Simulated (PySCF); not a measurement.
# CH5N (methylamine) at 6 levels

We compute a comparison of 6 runs (RPA/STO-6G, RPA@PBE/STO-6G, MP2/STO-6G, BCCD(T)/STO-6G, CCSDT/STO-6G, CISD/STO-6G) of CH5N (methylamine). The job is set up through a Python script.

The results are computed with PySCF 2.14.0.

### Step 1. The molecule

CH5N has 7 atoms, charge 0, and is taken as a singlet. SMILES: `CN`. The coordinates come from a PBE0-D4/def2-TZVP relaxation.

Bond lengths: C1–N2 1.453 Å, C1–H3 1.100 Å, C1–H4 1.092 Å, C1–H5 1.092 Å, N2–H6 1.012 Å, N2–H7 1.012 Å. Angles: C1–N2–H6 110.6°, C1–N2–H7 110.6°, N2–C1–H3 115.4°, N2–C1–H4 109.4°, N2–C1–H5 109.4°, H6–N2–H7 106.7°, H3–C1–H4 107.7°, H3–C1–H5 107.7°, H4–C1–H5 106.9°.

### Step 2. The energy at RPA/STO-6G (run 1)

Contents of job.py:

```python
from pyscf import gto, scf
from pyscf.gw.rpa import RPA

system = gto.M(
    atom='''
C   -0.473800  -0.138400  -0.281500
N    0.801600   0.390900   0.170500
H   -0.984400  -0.806400   0.427500
H   -0.327200  -0.690700  -1.212500
H   -1.150500   0.689300  -0.505500
H    1.448000  -0.360600   0.373500
H    0.686300   0.915800   1.027900
''',
    basis='sto-6g',
    max_memory=1860,
    spin=0,
    verbose=3,
)

mf = scf.RHF(system)
mf.conv_tol = 1e-10
mf.kernel()
if not mf.converged:
    mf = mf.newton().run(mf.mo_coeff, mf.mo_occ)

rpa = RPA(mf, frozen=2)
rpa.kernel()
e_exx = mf.e_tot
e_tot = e_exx + rpa.e_corr
print('E = %.10f Eh' % e_tot)
```

Launch:

```console
$ OMP_NUM_THREADS=1 python job.py
```

What it wrote:

```text
converged SCF energy = -94.9416585425081

WARN: Even tempered Gaussians are generated as DF auxbasis for  N H C

E(RPA) = -95.0802719891638  E_corr = -0.138240199036487  E_hf = -94.9420317901274
E = -95.0798987415 Eh
```

Wall time 1.3 s (1 thread of Arm Neoverse N1, shared host); peak memory 0.12 GiB.

### Step 3. A single-point energy at RPA@PBE/STO-6G (run 2)

Contents of run.py:

```python
# CN
from pyscf import gto, dft
from pyscf.gw.rpa import RPA

system = gto.M(
    atom=[
    ('C', (-0.473800, -0.138400, -0.281500)),
    ('N', (0.801600, 0.390900, 0.170500)),
    ('H', (-0.984400, -0.806400, 0.427500)),
    ('H', (-0.327200, -0.690700, -1.212500)),
    ('H', (-1.150500, 0.689300, -0.505500)),
    ('H', (1.448000, -0.360600, 0.373500)),
    ('H', (0.686300, 0.915800, 1.027900)),
],
    basis='sto-6g',
    verbose=4,
    max_memory=1860,
)

ks = dft.RKS(system)
ks.xc = 'pbe'
ks.grids.level = 5
ks.conv_tol = 1e-10
ks.kernel()
if not ks.converged:
    ks = ks.newton().run(ks.mo_coeff, ks.mo_occ)

rpa = RPA(ks, frozen=2)
rpa.kernel()
e_exx = ks.to_hf().energy_tot(ks.make_rdm1())
e_tot = e_exx + rpa.e_corr
print(f'total energy: {e_tot:.8f} hartree')
```

Launch:

```console
$ OMP_NUM_THREADS=1 python run.py
```

What it wrote:

```text
PySCF version 2.14.0

[... 74 lines left out ...]
converged SCF energy = -95.4189147883029
[... 8 lines left out ...]
WARN: Even tempered Gaussians are generated as DF auxbasis for  H C N
[... 11 lines left out ...]
total energy: -95.14510817 hartree
```

Run time: 5.4 s. Hardware: 1 thread of Arm Neoverse N1, shared host; peak memory 0.19 GiB.

Runs 3 to 5 aren't shown in full; the table further down has their settings and results.

### Step 4. A single-point energy at CISD/STO-6G (run 6)

Contents of run.py:

```python
from pyscf import gto, ci

mol = gto.M(
    atom='''
C     -0.895352    -0.261538    -0.531958
N      1.514804     0.738694     0.322198
H     -1.860246    -1.523875     0.807858
H     -0.618318    -1.305234    -2.291293
H     -2.174130     1.302588    -0.955257
H      2.736323    -0.681435     0.705813
H      1.296919     1.730611     1.942449
''',
    unit='bohr',
    verbose=4,
    max_memory=1860,
    basis='sto-6g',
    charge=0,
)

myscf = mol.RHF()
myscf.conv_tol = 1e-10
myscf.kernel()
if not myscf.converged:
    myscf = myscf.newton().run(myscf.mo_coeff, myscf.mo_occ)

cisd = ci.CISD(myscf, frozen=2)
cisd.kernel()
e_final = cisd.e_tot
print('Final energy', e_final)
```

Launch:

```console
$ OMP_NUM_THREADS=1 python run.py
```

What it wrote:

```text
PySCF version 2.14.0

[INPUT] num. atoms = 7
[INPUT] num. electrons = 18
[INPUT] charge = 0
[INPUT] spin (= nelec alpha-beta = 2S) = 0
[INPUT] symmetry False subgroup None
[INPUT] Mole.unit = bohr
[INPUT] Symbol           X                Y                Z      unit          X                Y                Z       unit  Magmom
[INPUT]  1 C     -0.473799874152  -0.138399949390  -0.281500050767 AA   -0.895352000000  -0.261538000000  -0.531958000000 Bohr   0.0
[INPUT]  2 N      0.801599755810   0.390900030643   0.170499839004 AA    1.514804000000   0.738694000000   0.322198000000 Bohr   0.0
[INPUT]  3 H     -0.984399789905  -0.806399922291   0.427500043259 AA   -1.860246000000  -1.523875000000   0.807858000000 Bohr   0.0
[INPUT]  4 H     -0.327199794702  -0.690700087718  -1.212500039141 AA   -0.618318000000  -1.305234000000  -2.291293000000 Bohr   0.0
[INPUT]  5 H     -1.150500049577   0.689299884818  -0.505500234972 AA   -2.174130000000   1.302588000000  -0.955257000000 Bohr   0.0
[INPUT]  6 H      1.447999773316  -0.360599872723   0.373500154771 AA    2.736323000000  -0.681435000000   0.705813000000 Bohr   0.0
[INPUT]  7 H      0.686299979209   0.915799902167   1.027899744174 AA    1.296919000000   1.730611000000   1.942449000000 Bohr   0.0

nuclear repulsion = 42.1408841119697
number of shells = 11
number of NR pGTOs = 90
number of NR cGTOs = 15
basis = sto-6g
ecp = {}

******** <class 'pyscf.scf.hf.RHF'> ********
method = RHF
initial guess = minao
damping factor = 0
level_shift factor = 0
DIIS = <class 'pyscf.scf.diis.CDIIS'>
diis_start_cycle = 1
diis_space = 8
diis_damp = 0
SCF conv_tol = 1e-10
SCF conv_tol_grad = None
SCF max_cycles = 50
direct_scf = True
direct_scf_tol = 1e-13
Set gradient conv threshold to 1e-05
Initial guess from minao.
init E= -95.0481352506926
  HOMO = -0.21710786266629  LUMO = 0.480494541583204  gap/eV = 18.98273
cycle= 1 E= -94.9195707534846  delta_E= 0.129  |g|= 0.246  |ddm|=  2.9
  HOMO = -0.266230241770706  LUMO = 0.63787192300982  gap/eV = 24.60187
cycle= 2 E= -94.9403653857099  delta_E= -0.0208  |g|= 0.057  |ddm|= 0.376
  HOMO = -0.324473430942265  LUMO = 0.616922631868698  gap/eV = 25.61669
cycle= 3 E= -94.9415321845055  delta_E= -0.00117  |g|= 0.0139  |ddm|= 0.0911
  HOMO = -0.324545161213654  LUMO = 0.617731157273269  gap/eV = 25.64064
cycle= 4 E= -94.9416543869118  delta_E= -0.000122  |g|= 0.00228  |ddm|= 0.0409
  HOMO = -0.324127495432305  LUMO = 0.618407921207131  gap/eV = 25.64770
cycle= 5 E= -94.9416582332776  delta_E= -3.85e-06  |g|= 0.000637  |ddm|= 0.00776
  HOMO = -0.324356849581118  LUMO = 0.618240896233919  gap/eV = 25.64939
cycle= 6 E= -94.9416585234447  delta_E= -2.9e-07  |g|= 4.38e-05  |ddm|= 0.00256
  HOMO = -0.324351873264162  LUMO = 0.61825572895947  gap/eV = 25.64966
cycle= 7 E= -94.9416585246983  delta_E= -1.25e-09  |g|= 6.07e-06  |ddm|= 0.000149
  HOMO = -0.324350734667958  LUMO = 0.618255045926549  gap/eV = 25.64961
cycle= 8 E= -94.9416585247226  delta_E= -2.43e-11  |g|= 1.49e-06  |ddm|= 1.54e-05
  HOMO = -0.32435064361811  LUMO = 0.618255304767169  gap/eV = 25.64961
Extra cycle  E= -94.9416585247241  delta_E= -1.48e-12  |g|= 6.2e-07  |ddm|= 2.98e-06
converged SCF energy = -94.9416585247241

******** <class 'pyscf.ci.cisd.RCISD'> ********
CISD nocc = 7, nmo = 13
frozen orbitals 2
max_cycle = 50
direct = 0
conv_tol = 1e-09
max_cycle = 50
max_space = 12
lindep = 0
nroots = 1
Init t2, MP2 energy = -0.0986319493485717
RCISD converged
E(RCISD) = -95.0682478567845  E_corr = -0.1265893320604015
Final energy -95.0682478567845
```

Run time: 1.2 s. Hardware: 1 thread of Arm Neoverse N1, shared host; peak memory 0.12 GiB.

### Step 5. Overview of the runs

```csv
run,level,integration grid,energy (Eh),dipole moment (D) of the reference,HOMO energy (eV),LUMO energy (eV),wall time
1,RPA/STO-6G,–,-95.079899,1.48,-8.83,16.82,1.3 s
2,RPA@PBE/STO-6G,5,-95.145108,1.45,-1.97,8.69,5.4 s
3,MP2/STO-6G,–,-95.040291,1.48,-8.83,16.82,1.2 s
4,BCCD(T)/STO-6G,–,-95.075740,–,–,–,1.5 s
5,CCSDT/STO-6G,–,-95.075926,1.48,-8.83,16.82,1.8 s
6,CISD/STO-6G,–,-95.068248,1.48,-8.83,16.82,1.2 s
```

### Step 6. Outcome

```
                                          quantity         value
                               run 6: total energy  -95.06825 Eh
       run 6: dipole moment (Hartree–Fock density)        1.48 D
        run 6: HOMO energy (Hartree–Fock orbitals)      -8.83 eV
        run 6: LUMO energy (Hartree–Fock orbitals)      16.82 eV
      run 6: HOMO–LUMO gap (Hartree–Fock orbitals)      25.65 eV
run 6: correlation energy (2 core orbitals frozen)    -126.6 mEh
```

All runs together took 12 s, the longest 5.4 s.
